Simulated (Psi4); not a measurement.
**revPBE/def2-TZVPP run of SiH2O (oxosilane)**

What is the vertical ionisation energy of SiH2O (oxosilane) at revPBE/def2-TZVPP? 

Program for the calculation: Psi4 1.11.

2 further runs of the same task are left out: 2 set aside as unsound or not needed.

## 1. Starting point

The species is SiH2O (4 atoms), meant as a singlet with charge 0. As SMILES, `O=[SiH2]`. Geometry: relaxed at PBE0-D4/def2-TZVP.

Bond lengths: O1–Si2 1.516 Å, Si2–H3 1.485 Å, Si2–H4 1.486 Å. Angles: O1–Si2–H3 124.0°, O1–Si2–H4 124.0°, H3–Si2–H4 111.9°.

## 2. A single-point energy at revPBE/def2-TZVPP

job.inp reads:

```
memory 2200 mb

molecule {
  0 1
  O
  Si 1 r2
  H 2 r3 1 a3
  H 2 r4 3 a4 1 d4

  r2 = 1.515752
  r3 = 1.485479
  a3 = 124.04596
  r4 = 1.485583
  a4 = 111.91136
  d4 = -179.99635
  units angstrom
  symmetry c1
}

set globals {
  basis def2-TZVPP
  puream true
  e_convergence 1e-09
  d_convergence 1e-08
  scf_type pk
  dft_radial_points 99
  dft_spherical_points 590
}

energy_value, wavefunction = energy('revpbe', return_wfn=True)
oeprop(wavefunction, 'DIPOLE', 'MULLIKEN_CHARGES', 'LOWDIN_CHARGES')
```

Started as:

```sh
psi4 job.inp job.out -n 1
```

job.out:

```text
[...]
  Running in c1 symmetry.
[...]
  Nuclear repulsion =   52.484779902490381
[...]
  Multiplicity = 1
[...]
  Nalpha       = 12
  Nbeta        = 12
[...]
    Number of basis functions: 101
[...]
   @RKS iter   1:  -365.52633799049102   -1.02840e-01   9.31650e-03 DIIS/ADIIS
[...]
   @RKS iter  11:  -365.86494087955032   -4.85443e-11   5.87368e-09 DIIS
[...]
    Orbital Energies [Eh]
    ---------------------
    Doubly Occupied:
       1A    -65.454007     2A    -18.733440     3A     -5.091580
       4A     -3.502110     5A     -3.493503     6A     -3.492429
       7A     -0.847360     8A     -0.474578     9A     -0.354097
      10A     -0.309039    11A     -0.286391    12A     -0.246973
[...]
  @RKS Final Energy:  -365.86494087955032
   => Energetics <=
    Nuclear Repulsion Energy =             52.4847799024903807
    One-Electron Energy =                -610.5509641883184031
    Two-Electron Energy =                 222.3631209799051760
    DFT Exchange-Correlation Energy =     -30.1618775736274110
    Empirical Dispersion Energy =           0.0000000000000000
    VV10 Nonlocal Energy =                  0.0000000000000000
    Total Energy =                       -365.8649408795503177
[...]
 Multipole Moments:
 ------------------------------------------------------------------------------------
     Multipole            Electronic (a.u.)      Nuclear  (a.u.)        Total (a.u.)
 ------------------------------------------------------------------------------------
 L = 1.  Multiply by 2.5417464519 to convert [e a0] to [Debye]
 Dipole X            :         -0.0000964            0.0000787           -0.0000177
 Dipole Y            :         -0.0001842            0.0001198           -0.0000644
 Dipole Z            :         -1.1686621            2.4851800            1.3165179
 Magnitude           :                                                    1.3165179
[...]
  Mulliken Charges: (a.u.)
   Center  Symbol    Alpha    Beta     Spin     Total
       1     O     4.22992  4.22992  0.00000 -0.45984
       2    SI     6.69864  6.69864  0.00000  0.60272
       3     H     0.53572  0.53572  0.00000 -0.07143
       4     H     0.53572  0.53572  0.00000 -0.07145
   Total alpha = 12.00000, Total beta = 12.00000, Total charge = -0.00000
  Lowdin Charges: (a.u.)
   Center  Symbol    Alpha    Beta     Spin     Total
       1     O     4.07898  4.07898  0.00000 -0.15797
       2    SI     6.79679  6.79679  0.00000  0.40642
[...]
```

Wall time 9 s (1 thread of Intel Xeon 6975P-C (Granite Rapids), shared host); peak memory 0.96 GiB.

## 3. The doublet cation: energy and gradient at U-revPBE/def2-TZVPP

run.py reads:

```python
import psi4

psi4.set_memory('2200 MB')
psi4.set_num_threads(1)
psi4.set_output_file('run.log', False)

m = psi4.geometry("""
1 2
O     -0.283200     0.413500     1.469500
Si    -0.006700     0.009800     0.034900
H      0.439900    -1.346000    -0.376200
H     -0.150000     0.922700    -1.128300
units angstrom
symmetry c1
no_reorient
no_com
""")

options = {'reference': 'uks', 'puream': True, 'e_convergence': 1e-09, 'd_convergence': 1e-08, 'scf_type': 'pk', 'dft_radial_points': 99, 'dft_spherical_points': 590, 'maxiter': 100}
psi4.set_options(options)

energy_value, wavefunction = psi4.gradient('revpbe/def2-TZVPP', molecule=m, return_wfn=True)
psi4.oeprop(wavefunction, 'DIPOLE', 'LOWDIN_CHARGES', 'WIBERG_LOWDIN_INDICES')
print('gradient / Eh bohr^-1')
print(energy_value.np.round(6))
print(f'energy = {wavefunction.energy():.10f} Eh')
for k, v in sorted(psi4.core.scalar_variables().items()):
    print(f'{k:45s} {v:18.10f}')
```

Started as:

```sh
python run.py
```

run.log:

```text
[...]
  Running in c1 symmetry.
[...]
  Nuclear repulsion =   52.484789994440838
[...]
  Multiplicity = 2
[...]
  Nalpha       = 12
  Nbeta        = 11
[...]
    Number of basis functions: 101
[...]
   @UKS iter   1:  -365.16365929374660    2.59837e-01   8.42167e-03 ADIIS/DIIS
[...]
   @UKS iter  14:  -365.47247654751925   -4.54747e-13   1.53814e-09 DIIS
[...]
   @S^2 Observed:                7.559213291E-01
[...]
    Orbital Energies [Eh]
    ---------------------
    Alpha Occupied:
       1A    -65.762629     2A    -19.111382     3A     -5.400676
       4A     -3.811191     5A     -3.802347     6A     -3.801602
       7A     -1.217233     8A     -0.762336     9A     -0.670879
      10A     -0.639671    11A     -0.613842    12A     -0.601261
    Alpha Virtual:
      13A     -0.373840    14A     -0.297333    15A     -0.234954
      16A     -0.168684    17A     -0.109613    18A     -0.106071
      19A     -0.081077    20A     -0.045596    21A     -0.032471
      22A     -0.004905    23A      0.048715    24A      0.084291
      25A      0.108639    26A      0.173081    27A      0.259509
[...]
  @UKS Final Energy:  -365.47247654751925
   => Energetics <=
    Nuclear Repulsion Energy =             52.4847899944408383
    One-Electron Energy =                -602.9112690979893614
    Two-Electron Energy =                 214.8078556979859854
    DFT Exchange-Correlation Energy =     -29.8538531419566588
    Empirical Dispersion Energy =           0.0000000000000000
    VV10 Nonlocal Energy =                  0.0000000000000000
    Total Energy =                       -365.4724765475192498
[...]
  -Total Gradient:
     Atom            X                  Y                   Z
    ------   -----------------  -----------------  -----------------
       1        0.013847360363    -0.020219062355    -0.071849840460
       2       -0.014759639165     0.021538064210     0.076634766984
       3       -0.002058207962     0.009006520720    -0.005587528495
       4        0.002970593706    -0.010325678429     0.000802050675
[...]
 Multipole Moments:
 ------------------------------------------------------------------------------------
     Multipole            Electronic (a.u.)      Nuclear  (a.u.)        Total (a.u.)
 ------------------------------------------------------------------------------------
 L = 1.  Multiply by 2.5417464519 to convert [e a0] to [Debye]
 Dipole X            :          4.0093255           -3.9107882            0.0985373
 Dipole Y            :         -5.8543702            5.7105634           -0.1438069
 Dipole Z            :        -20.8068627           20.2958476           -0.5110151
 Magnitude           :                                                    0.5399319
[...]
```

On the terminal:

```text
gradient / Eh bohr^-1
[[ 0.013847 -0.020219 -0.07185 ]
 [-0.01476   0.021538  0.076635]
 [-0.002058  0.009007 -0.005588]
 [ 0.002971 -0.010326  0.000802]]
energy = -365.4724765475 Eh
CURRENT ENERGY                                   -365.4724765475
CURRENT REFERENCE ENERGY                         -365.4724765475
DD SOLVATION ENERGY                                 0.0000000000
DFT FUNCTIONAL TOTAL ENERGY                      -365.4724765475
DFT TOTAL ENERGY                                 -365.4724765475
DFT VV10 ENERGY                                     0.0000000000
DFT XC ENERGY                                     -29.8538531420
GRID ELECTRONS ALPHA                               11.9999999955
GRID ELECTRONS BETA                                10.9999999930
GRID ELECTRONS TOTAL                               22.9999999886
NUCLEAR REPULSION ENERGY                           52.4847899944
ONE-ELECTRON ENERGY                              -602.9112690980
PCM POLARIZATION ENERGY                             0.0000000000
PE ENERGY                                           0.0000000000
SCF ITERATION ENERGY                             -365.4724765475
SCF ITERATIONS                                     14.0000000000
SCF TOTAL ENERGY                                 -365.4724765475
TWO-ELECTRON ENERGY                               214.8078556980
XC GRID RADIAL POINTS                              99.0000000000
XC GRID SPHERICAL POINTS                          590.0000000000
XC GRID TOTAL POINTS                           224638.0000000000
```

It took 18 s on 1 thread of Intel Xeon 6975P-C (Granite Rapids), shared host; peak memory 0.97 GiB.

## 4. Summary of results

At revPBE/def2-TZVPP:

| quantity | value |
| --- | --- |
| singlet SiH2O: total energy | -365.86494 Eh |
| singlet SiH2O: dipole moment | 3.35 D |
| singlet SiH2O: HOMO energy | -6.72 eV |
| singlet SiH2O: LUMO energy | -3.01 eV |
| singlet SiH2O: HOMO–LUMO gap | 3.71 eV |
| doublet cation: total energy | -365.47248 Eh |
| doublet cation: HOMO energy (highest over α and β) | -16.26 eV |
| doublet cation: LUMO energy (lowest over α and β) | -14.59 eV |
| doublet cation: ⟨S²⟩ | 0.756 |
| doublet cation: largest force on an atom | 4.163 eV/Å |
| vertical ionisation energy (to the doublet cation) | 10.679 eV |

In words: Removing an electron at fixed nuclei costs 10.68 eV (246 kcal/mol). The negative HOMO energy of the first species, 6.72 eV, lies 3.96 eV below that difference.
